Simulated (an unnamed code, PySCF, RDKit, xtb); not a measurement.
# Solving BNHO−, step by step

Only the formula BNHO− is given (charge -1). Aim: find the structure of lowest free energy at 400 K, then its properties.

The funnel: GFN2-xTB relaxations, single points with a density functional, relaxations at B3LYP-D3(BJ)/def2-SVPD, harmonic vibrations, and a last energy at a higher level. All values are calculated.

4 further runs of the same task are left out: 4 set aside as unsound or not needed.

### Step 1. Drawing up candidates

A program enumerates the bonding patterns with one Lewis structure each (two rings at most, one unusual centre or charged pair), with their diastereomers. O–O, O–halogen and N–halogen bonds and N–N–N chains are not drawn. That gives 6 candidates.

| label | SMILES | spin |
| --- | --- | --- |
| c422 | [B]N[O-] | singlet |
| c541 | N#[B-]O | singlet |
| c702 | [B]N[O-] | triplet |
| c752 | [BH-]1=NO1 | singlet |
| c842 | B=N[O-] | singlet |
| c938 | N=B[O-] | singlet |

Candidates are built by distance geometry, with a force field where one applies, in up to four conformers (letters a to d). 10 starts with atoms placed at random are added, to find patterns that the rules miss.

### Step 2. Search with GFN2-xTB

All 16 starts are relaxed the same way. One of them, c842a (enumerated, embedded by distance geometry and UFF), in full:

Contents of start.xyz:

```xyz
4
c842a
B     -2.136119     2.425718    -0.412579
N     -2.200466     3.460302     0.326332
O     -1.220268     4.383010     0.680717
H     -1.396960     1.772730    -1.171776
```

The run is started by

```bash
xtb start.xyz --gfn 2 --opt --chrg -1
```

The program printed (excerpt; [...] marks lines left out):

```text
* xtb version 6.7.1
[...]
          :  # basis functions                  13          :
[...]
          :  # electrons                        16          :
[...]
          :  Hamiltonian                  GFN2-xTB          :
[...]
          :  net charge                         -1          :
          :  unpaired electrons                  0          :
[...]
   *** convergence criteria satisfied after 15 iterations ***
[...]
   *** GEOMETRY OPTIMIZATION CONVERGED AFTER 14 ITERATIONS ***
[...]
   *** convergence criteria satisfied after 3 iterations ***
[...]
         ::                     SUMMARY                     ::
         :::::::::::::::::::::::::::::::::::::::::::::::::::::
         :: total energy              -8.855296872908 Eh    ::
         :: gradient norm              0.000596909675 Eh/a0 ::
         :: HOMO-LUMO gap              5.338731004309 eV    ::
         ::.................................................::
         :: SCC energy                -8.944235388465 Eh    ::
         :: -> isotropic ES            0.230940567044 Eh    ::
         :: -> anisotropic ES          0.009047742581 Eh    ::
         :: -> anisotropic XC          0.003785950892 Eh    ::
         :: -> dispersion             -0.001618766154 Eh    ::
         :: repulsion energy           0.088938515557 Eh    ::
         :: add. restraining           0.000000000000 Eh    ::
         :: total charge              -1.000000000000 e     ::
         :::::::::::::::::::::::::::::::::::::::::::::::::::::
[...]
         8        2.0000           -0.0635562              -1.7295 (HOMO)
         9                          0.1326385               3.6093 (LUMO)
[...]
     #   Z          covCN         q      C6AA      α(0)
     1   5 B        1.783     0.060    42.571    13.747
     2   7 N        1.762    -0.149    24.974     7.399
     3   8 O        0.921    -0.697    28.580     7.169
     4   1 H        0.942    -0.214    11.944     5.403
[...]
     #   Z sym  total        # sym  WBO       # sym  WBO       # sym  WBO
 ---------------------------------------------------------------------------
     1   5 B    3.697 --     2 N    2.392     4 H    0.942     3 O    0.363
     2   7 N    3.531 --     1 B    2.392     3 O    1.133
     3   8 O    1.502 --     2 N    1.133     1 B    0.363
     4   1 H    0.954 --     1 B    0.942
 ---------------------------------------------------------------------------
[...]
molecular dipole:
                 x           y           z       tot (Debye)
 q only:        3.183      -7.315      -0.875
   full:        3.163      -7.633      -1.101      21.186
molecular quadrupole (traceless):
[...]
          | TOTAL ENERGY               -8.855296872908 Eh   |
          | GRADIENT NORM               0.000596909675 Eh/α |
          | HOMO-LUMO GAP               5.338731004309 eV   |
           -------------------------------------------------
[...]
```

### Step 3. The minima found

16 of the 16 relaxations converged; 8 ended on a minimum already found. 8 distinct structures remain:

| label | start | SMILES after | spin | energy (kcal/mol) | note |
| --- | --- | --- | --- | --- | --- |
| c938a | drawn and random | N=B[O-] | singlet | 0.0 |  |
| c493 | random and drawn | N#[B-]O | singlet | 50.5 |  |
| c842a | drawn | B=N[O-] | singlet | 67.2 |  |
| c113 | random and drawn | [BH-]1=NO1 | singlet | 68.3 |  |
| c604 | random | [B]1[NH][O]1 ‡ | singlet | 125.9 |  |
| c161 | random | [B][N].[OH] ‡ | singlet | 140.2 | fell apart |
| c422a | drawn | [B]N[O-] | singlet | 145.7 |  |
| c702a | drawn | [B]N[O-] | triplet | 200.7 |  |

‡ marks the bonded skeleton alone, with all bonds drawn single: no Lewis structure was assigned that passes a check against the bond lengths.

GFN2-xTB has no spin polarisation, so it can't rank spin states and is rough for open shells.

### Step 4. Screening with a density functional

A choice of the minima (the low ones first, few conformers of a pattern, up to a cap) and the lowest that fell apart get a single point at r2SCAN-D4/def2-SVPD on the tight-binding geometry, and one at HF/STO-3G for comparison. The lowest singlets are also tried as triplets at the same geometry (label ending in t). The first, c938a:

Contents of input.yaml:

```yaml
crystal:
  periodic: [false, false, false]
  atoms:
    - {symbol: B, position_ang: [-1.431051, 3.334850, 0.137270]}
    - {symbol: "N", position_ang: [-2.063696, 2.713565, -0.852603]}
    - {symbol: O, position_ang: [-0.765327, 4.033903, 0.927728]}
    - {symbol: H, position_ang: [-2.673624, 1.919040, -0.705699]}
basis:
  gaussian: {orbitals: def2-SVPD}
hamiltonian: {xc: {name: r2SCAN}, dispersion: d4}
scf: {lower_state_search: "off"}
magnetization: {spin_polarized: false, initial_magnetization: 0}
total_charge: -1
```

The run is started by

```bash
dft run input.yaml --threads 1 --pin off --max-ram 2610MiB --events-out events.jsonl --progress --plain --runs-dir runs
```

The program printed (excerpt; [...] marks lines left out):

```text
Warning: RAYON_NUM_THREADS=1 ignored (pool sized by the plan → 1); use --threads N
Functional definition: r2SCAN
  name "r2SCAN"
[...]
583 factors; their error is unknown
[...]
mean field -4227.04818729 eV, -155.3411556868 hartree, gradient 5.8e-6 eV, S^2 0.000000; 0 other end points of the search recorded, 0 dependent functions left out
reference -4227.04819833 eV, -155.3411560926 hartree; 11, 11 occupied and 60, 60 virtual orbitals, 583 factors
Total energy: -4227.06088440 eV, -155.3416222969 hartree
Checks for a lower state left out: stability, starts, cluster_reference, orbital_swaps, neighbouring_geometries, increment
```

Wall time 1.8 s (1 thread of Intel Xeon at 2.50GHz (Skylake/Cascade Lake), shared host).

Relative energies in kcal/mol, each column from its lowest structure that stays in one piece:

| label | SMILES | spin | GFN2-xTB | HF/STO-3G | r2SCAN-D4/def2-SVPD |
| --- | --- | --- | --- | --- | --- |
| c938a | N=B[O-] | singlet | 0.0 | 0.0 | 0.0 |
| c493 | N#[B-]O | singlet | 50.5 | 32.3 | 51.4 |
| c938at | N=B[O-] | triplet | – | – | 86.5 |
| c842a | B=N[O-] | singlet | 67.2 | 71.4 | 92.7 |
| c113 | [BH-]1=NO1 | singlet | 68.3 | 52.6 | 97.1 |
| c493t | N#[B-]O | triplet | – | – | 120.7 |
| c161 | [B][N].[OH] ‡ | singlet | 140.2 | 170.7 | 157.7 |
| c842at | B=N[O-] | triplet | – | – | 168.6 |

‡ marks the bonded skeleton alone, with all bonds drawn single: no Lewis structure was assigned that passes a check against the bond lengths.

### Step 5. Relaxing the best candidates

3 candidates are relaxed at B3LYP-D3(BJ)/def2-SVPD (chosen among the lowest in one piece, with other spins of them). The first, c938a:

Contents of input.yaml:

```yaml
basis:
  gaussian: {orbitals: def2-SVPD}
crystal:
  periodic: [false, false, false]
  atoms:
    - {symbol: B, position_ang: [-1.431051, 3.334850, 0.137270]}
    - {symbol: "N", position_ang: [-2.063696, 2.713565, -0.852603]}
    - {symbol: O, position_ang: [-0.765327, 4.033903, 0.927728]}
    - {symbol: H, position_ang: [-2.673624, 1.919040, -0.705699]}
total_charge: -1
hamiltonian: {xc: {name: B3LYP}, dispersion: d3bj}
scf: {lower_state_search: off}
relax: {f_tol: 0.003}
```

The run is started by

```bash
dft run input.yaml --threads 1 --pin off --max-ram 2610MiB --events-out events.jsonl --progress --plain --runs-dir runs
```

The program printed (excerpt; [...] marks lines left out):

```text
Warning: RAYON_NUM_THREADS=1 ignored (pool sized by the plan → 1); use --threads N
[...]
Functional definition: B3LYP
  name "B3LYP"
[...]
583 factors; their error is unknown
[...]
mean field -4229.66337759 eV, -155.4372621577 hartree, gradient 3.6e-6 eV, S^2 0.000000; 0 other end points of the search recorded, 0 dependent functions left out
[...]
reference -4229.66358619 eV, -155.4372698236 hartree; 11, 11 occupied and 60, 60 virtual orbitals, 583 factors
relax step   1: F+E_penalty+E_count = -4229.74221058 eV  Δ(F+E_penalty+E_count) = +0.000e0 eV  max|allowed force component| = 6.988e-1 eV/Å  Δτ_max = 0.0000 Å  (13 SCF iters, accepted)
[...]
relax step   5: F+E_penalty+E_count = -4229.75839587 eV  Δ(F+E_penalty+E_count) = -1.006e-3 eV  max|allowed force component| = 2.318e-2 eV/Å  Δτ_max = 0.0040 Å  (21 SCF iters, accepted)
[...]
relax step   6: F+E_penalty+E_count = -4229.75841548 eV  Δ(F+E_penalty+E_count) = -1.961e-5 eV  max|allowed force component| = 2.234e-3 eV/Å  Δτ_max = 0.0014 Å  (13 SCF iters, accepted)
Total energy: -4229.75862431 eV, -155.4407624101 hartree
Atom 0 at    -1.423885     3.349459     0.107257 Å, force     0.001401     0.001574     0.001059 eV/Å
Atom 1 at    -2.068656     2.711700    -0.877840 Å, force    -0.001851    -0.002234    -0.000543 eV/Å
Atom 2 at    -0.773473     4.019220     0.951869 Å, force    -0.000134    -0.000191     0.000139 eV/Å
Atom 3 at    -2.667684     1.920979    -0.674590 Å, force     0.000583     0.000851    -0.000655 eV/Å
Dipole moment:    -0.170019    -0.231131     0.095519 e Å
Checks for a lower state left out: stability, starts, cluster_reference, orbital_swaps, neighbouring_geometries, increment
```

It took 11 s on 1 thread of Intel Xeon at 2.50GHz (Skylake/Cascade Lake), shared host.

Energy change by step (eV): 0.0000, -0.0109, -0.0146, -0.0152, -0.0162, -0.0162.

After the run. Bond lengths: B1–N2 1.339 Å, B1–O3 1.259 Å, N2–H4 1.013 Å. Angles: N2–B1–O3 174.7°, B1–N2–H4 120.6°.

### Step 6. The relaxed candidates

| label | spin | r2SCAN-D4/def2-SVPD (kcal/mol) | B3LYP-D3(BJ)/def2-SVPD, relaxed (kcal/mol) | time |
| --- | --- | --- | --- | --- |
| c938a | singlet | 0.0 | 0.0 | 11 s |
| c493 | singlet | 51.4 | 49.7 | 13 s |
| c938at | triplet | 86.5 | 82.2 | 60 s |

c938a: Bond lengths: B1–N2 1.339 Å, B1–O3 1.259 Å, N2–H4 1.013 Å. Angles: N2–B1–O3 174.7°, B1–N2–H4 120.6°.

c493: Bond lengths: B1–N2 1.269 Å, B1–O3 1.401 Å, O3–H4 0.961 Å. Angles: N2–B1–O3 179.5°, B1–O3–H4 110.5°.

c938at: Bond lengths: B1–N2 1.472 Å, B1–O3 1.262 Å, N2–H4 1.026 Å. Angles: N2–B1–O3 135.2°, B1–N2–H4 108.5°.

### Step 7. Harmonic analysis of the finalists

The lowest few in one piece go on as finalists. Harmonic vibrations at B3LYP-D3(BJ)/def2-SVPD test each finalist and give the zero-point energy and the thermal terms. The first, c938a:

Contents of input.yaml:

```yaml
basis:
  gaussian:
    orbitals: def2-SVPD
crystal:
  periodic: [false, false, false]
  atoms:
    - {symbol: B, position_ang: [-1.423885, 3.349459, 0.107257]}
    - {symbol: "N", position_ang: [-2.068656, 2.711700, -0.877840]}
    - {symbol: O, position_ang: [-0.773473, 4.019220, 0.951869]}
    - {symbol: H, position_ang: [-2.667684, 1.920979, -0.674590]}
total_charge: -1
hamiltonian:
  xc: {name: B3LYP}
  dispersion: d3bj
scf:
  lower_state_search: off
phonons: {}
```

The run is started by

```bash
dft run input.yaml --threads 1 --pin off --max-ram 2610MiB --events-out events.jsonl --progress --plain --runs-dir runs
```

The program printed (excerpt; [...] marks lines left out):

```text
Warning: RAYON_NUM_THREADS=1 ignored (pool sized by the plan → 1); use --threads N
[... 2 set-up lines as earlier in the session ...]
[...]
583 factors; their error is unknown
[...]
mean field -4229.67962364 eV, -155.4378591891 hartree, gradient 3.5e-6 eV, S^2 0.000000; 0 other end points of the search recorded, 0 dependent functions left out
[...]
reference -4229.67983243 eV, -155.4378668619 hartree; 11, 11 occupied and 60, 60 virtual orbitals, 583 factors
[...]
583 factors; their error is unknown
mean field -4229.67943049 eV, -155.4378520910 hartree, gradient 2.3e-6 eV, S^2 0.000000; 0 other end points of the search recorded, 0 dependent functions left out
[...]
reference -4229.67963923 eV, -155.4378597620 hartree; 11, 11 occupied and 60, 60 virtual orbitals, 583 factors
[...]
583 factors; their error is unknown
[...]
583 factors; their error is unknown
[...]
mean field -4229.67962440 eV, -155.4378592170 hartree, gradient 2.3e-6 eV, S^2 0.000000; 0 other end points of the search recorded, 0 dependent functions left out
[...]
reference -4229.67983318 eV, -155.4378668894 hartree; 11, 11 occupied and 60, 60 virtual orbitals, 583 factors
Total energy: -4229.75862433 eV, -155.4407624109 hartree
Atom 0 at    -1.423885     3.349459     0.107257 Å, force     0.001391     0.001569     0.001036 eV/Å
Atom 1 at    -2.068656     2.711700    -0.877840 Å, force    -0.001835    -0.002217    -0.000540 eV/Å
Atom 2 at    -0.773473     4.019220     0.951869 Å, force    -0.000126    -0.000186     0.000153 eV/Å
Atom 3 at    -2.667684     1.920979    -0.674590 Å, force     0.000570     0.000833    -0.000650 eV/Å
Dipole moment:    -0.170019    -0.231131     0.095520 e Å
Vibrations: 484.12 563.90 752.74 1060.88 1923.30 3621.76 cm⁻¹, zero-point energy 0.521149 eV
Checks for a lower state left out: stability, starts, cluster_reference, orbital_swaps, neighbouring_geometries, increment
```

Run time: 23 s. Hardware: 1 thread of Intel Xeon at 2.50GHz (Skylake/Cascade Lake), shared host.

### Step 8. c938at is a saddle point: moving off it

The lowest mode of c938at is imaginary, 125i cm⁻¹. The structure is pushed 0.25 Å along it and relaxed again.

Contents of input.yaml:

```yaml
crystal:
  periodic: [false, false, false]
  atoms:
    - {symbol: B, position_ang: [-1.483037, 3.173641, 0.382455]}
    - {symbol: "N", position_ang: [-2.031201, 2.744470, -0.910522]}
    - {symbol: O, position_ang: [-0.732018, 4.120405, 0.782545]}
    - {symbol: H, position_ang: [-2.853164, 2.107374, -0.723522]}
basis:
  gaussian: {orbitals: def2-SVPD}
total_charge: -1
magnetization: {spin_polarized: true, initial_magnetization: 2}
hamiltonian: {xc: {name: B3LYP}, dispersion: d3bj}
relax: {f_tol: 0.003}
```

The run is started by

```bash
dft run input.yaml --threads 1 --pin off --max-ram 2610MiB --events-out events.jsonl --progress --plain --runs-dir runs
```

The program printed (excerpt; [...] marks lines left out):

```text
Warning: RAYON_NUM_THREADS=1 ignored (pool sized by the plan → 1); use --threads N
[...]
[... 2 set-up lines as earlier in the session ...]
[...]
583 factors; their error is unknown
[...]
mean field -4226.09338597 eV, -155.3060673855 hartree, gradient 1.4e-5 eV, S^2 2.009808; 2 other end points of the search recorded, 0 dependent functions left out
[...]
reference -4226.09358877 eV, -155.3060748381 hartree; 12, 10 occupied and 59, 61 virtual orbitals, 583 factors
relax step   1: F+E_penalty+E_count = -4226.17234225 eV  Δ(F+E_penalty+E_count) = +0.000e0 eV  max|allowed force component| = 8.756e-1 eV/Å  Δτ_max = 0.0000 Å  (44 SCF iters, accepted)
[...]
relax step   6: F+E_penalty+E_count = -4226.19655678 eV  Δ(F+E_penalty+E_count) = -5.469e-4 eV  max|allowed force component| = 5.616e-2 eV/Å  Δτ_max = 0.0100 Å  (40 SCF iters, accepted)
[...]
relax step  21: F+E_penalty+E_count = -4226.21620079 eV  Δ(F+E_penalty+E_count) = -2.260e-6 eV  max|allowed force component| = 2.269e-3 eV/Å  Δτ_max = 0.0016 Å  (32 SCF iters, accepted)
583 factors; their error is unknown
mean field -4226.13505728 eV, -155.3075987778 hartree, gradient 2.1e-5 eV, S^2 2.007011; 1 other end points of the search recorded, 0 dependent functions left out
[...]
reference -4226.13525541 eV, -155.3076060590 hartree; 12, 10 occupied and 59, 61 virtual orbitals, 583 factors
Total energy: -4226.21639892 eV, -155.3105880280 hartree
Atom 0 at    -1.137138     2.973250     0.271002 Å, force    -0.000055     0.001855     0.000896 eV/Å
Atom 1 at    -1.921926     2.530005    -0.888005 Å, force     0.001749     0.000520    -0.000188 eV/Å
Atom 2 at    -1.123967     4.152998     0.755736 Å, force    -0.000177    -0.002269    -0.001221 eV/Å
Atom 3 at    -2.916388     2.489637    -0.607777 Å, force    -0.001517    -0.000107     0.000513 eV/Å
Dipole moment:    -0.469429    -0.025787    -0.177117 e Å
```

It took 85 s on 1 thread of Intel Xeon at 2.50GHz (Skylake/Cascade Lake), shared host.

The energy changes by -0.55 kcal/mol.

### Step 9. Zero-point energy and free-energy terms

At 400 K and 1 atm, ideal gas, rigid rotor and harmonic oscillator:

| label | SMILES | spin | point group | lowest mode (cm⁻¹) | zero-point (kcal/mol) | G − E (kcal/mol) |
| --- | --- | --- | --- | --- | --- | --- |
| c938a | N=B[O-] | singlet | Cs | 484 | 12.0 | -8.6 |
| c493 | N#[B-]O | singlet | Cs | 400 | 12.3 | -8.5 |
| c938at | N=B[O-] | triplet | C1 | 204 | 10.2 | -12.9 |

Chiral structures get −RT ln 2 for their mirror image.

### Step 10. Energies at the top level

Each finalist gets a single point at CCSD(T)/def2-TZVPPD.

c938a, CCSD(T)/def2-TZVPPD:

Contents of input.yaml:

```yaml
crystal:
  periodic: [false, false, false]
  atoms:
    - {symbol: B, position_ang: [-1.423885, 3.349459, 0.107257]}
    - {symbol: N, position_ang: [-2.068656, 2.711700, -0.877840]}
    - {symbol: O, position_ang: [-0.773473, 4.019220, 0.951869]}
    - {symbol: H, position_ang: [-2.667684, 1.920979, -0.674590]}
basis:
  gaussian: {orbitals: def2-TZVPPD.json}
total_charge: -1
magnetization: {spin_polarized: false, initial_magnetization: 0}
correlation: {method: ccsd_t, frozen_orbitals: {B: 1, H: 0, "N": 1, O: 1}}
```

The basis set def2-TZVPPD is read from a file made from the Basis Set Exchange's data (not shown).

The run is started by

```bash
dft run input.yaml --threads 1 --pin off --max-ram 2610MiB --events-out events.jsonl --progress --plain --runs-dir runs
```

The program printed (excerpt; [...] marks lines left out):

```text
Warning: RAYON_NUM_THREADS=1 ignored (pool sized by the plan → 1); use --threads N
Functional definition: HF
  name "HF"
[...]
802 factors; integrals over basis functions are off by at most 1.2e-3 eV
[...]
mean field -4210.26101539 eV, -154.7242384983 hartree, gradient 2.0e-6 eV, S^2 0.000000; 0 other end points of the search recorded, 0 dependent functions left out
3 core orbitals not correlated: weight in the atoms' cores, before any rotation towards them, 1.000 or more for the frozen orbitals, at most 0.000 for the correlated occupied ones
reference -4210.26101539 eV, -154.7242384983 hartree; 8, 8 occupied and 120, 120 virtual orbitals, 802 factors
second order -14.94307829 eV of doubles, -0.00000000 eV of singles
cycle   1  -14.45437703 eV  change    4.9e-1 eV  update   1.0e-1
[...]
cycle  10  -14.92996739 eV  change   -1.4e-5 eV  update   1.0e-5
perturbative correction -0.69902193 eV, -0.0256885823 hartree
Total energy: -4225.89000472 eV, -155.2985932623 hartree
```

Run time: 15 s. Hardware: 1 thread of Intel Xeon at 2.50GHz (Skylake/Cascade Lake), shared host.

### Step 11. c493 at CCSD(T)/def2-TZVPPD

Contents of input.yaml:

```yaml
crystal:
  periodic: [false, false, false]
  atoms:
    - {symbol: B, position_ang: [-0.652093, -0.639490, 0.196637]}
    - {symbol: N, position_ang: [-0.213909, -1.558904, -0.560259]}
    - {symbol: O, position_ang: [-1.135115, 0.368430, 1.040917]}
    - {symbol: H, position_ang: [-1.305872, 1.171935, 0.543075]}
basis:
  gaussian:
    orbitals: def2-TZVPPD.json
total_charge: -1
correlation:
  method: ccsd_t
  frozen_orbitals: {B: 1, H: 0, "N": 1, O: 1}
```

The basis set def2-TZVPPD is read from a file made from the Basis Set Exchange's data (not shown).

The run is started by

```bash
dft run input.yaml --threads 1 --pin off --max-ram 2610MiB --events-out events.jsonl --progress --plain --runs-dir runs
```

The program printed (excerpt; [...] marks lines left out):

```text
Warning: RAYON_NUM_THREADS=1 ignored (pool sized by the plan → 1); use --threads N
[... 2 set-up lines as earlier in the session ...]
[...]
805 factors; integrals over basis functions are off by at most 1.3e-3 eV
[...]
mean field -4208.03239413 eV, -154.6423381776 hartree, gradient 1.8e-6 eV, S^2 0.000000; 0 other end points of the search recorded, 0 dependent functions left out
3 core orbitals not correlated: weight in the atoms' cores, before any rotation towards them, 1.000 or more for the frozen orbitals, at most 0.000 for the correlated occupied ones
reference -4208.03239413 eV, -154.6423381776 hartree; 8, 8 occupied and 120, 120 virtual orbitals, 805 factors
second order -15.16276940 eV of doubles, -0.00000000 eV of singles
cycle   1  -14.59852201 eV  change    5.6e-1 eV  update   1.1e-1
[...]
cycle  12  -15.12404036 eV  change   -1.6e-5 eV  update   9.2e-6
perturbative correction -0.73986773 eV, -0.0271896376 hartree
Total energy: -4223.89630222 eV, -155.2253260470 hartree
```

Wall time 17 s (1 thread of Intel Xeon at 2.50GHz (Skylake/Cascade Lake), shared host).

### Step 12. Free energies and the winner

Energies in kcal/mol from c938a; G adds the thermal terms to the CCSD(T)/def2-TZVPPD energy. The columns left of the relaxed level are at the tight-binding geometries.

| label | SMILES | spin | r2SCAN-D4/def2-SVPD | B3LYP-D3(BJ)/def2-SVPD | HF/def2-TZVPPD | MP2/def2-TZVPPD | CCSD(T)/def2-TZVPPD | G | share at equilibrium | T1 |
| --- | --- | --- | --- | --- | --- | --- | --- | --- | --- | --- |
| c938a | N=B[O-] | singlet | 0.0 | 0.0 | 0.0 | 0.0 | 0.0 | 0.0 | 100.0 % | 0.017 |
| c493 | N#[B-]O | singlet | 51.4 | 49.7 | 51.4 | 46.3 | 46.0 | 46.0 | < 0.1 % | 0.017 |
| c938at | N=B[O-] | triplet | 86.5 | 81.7 | 65.3 | 91.8 | 82.9 | 78.5 | < 0.1 % | 0.037 |

Lowest found: c938a, `N=B[O-]`, a singlet of point group Cs. Bond lengths: B1–N2 1.339 Å, B1–O3 1.259 Å, N2–H4 1.013 Å. Angles: N2–B1–O3 174.7°, B1–N2–H4 120.6°.

```xyz
4

B    -1.4239    3.3495    0.1073
N    -2.0687    2.7117   -0.8778
O    -0.7735    4.0192    0.9519
H    -2.6677    1.9210   -0.6746
```

[end of part 1 of 2]
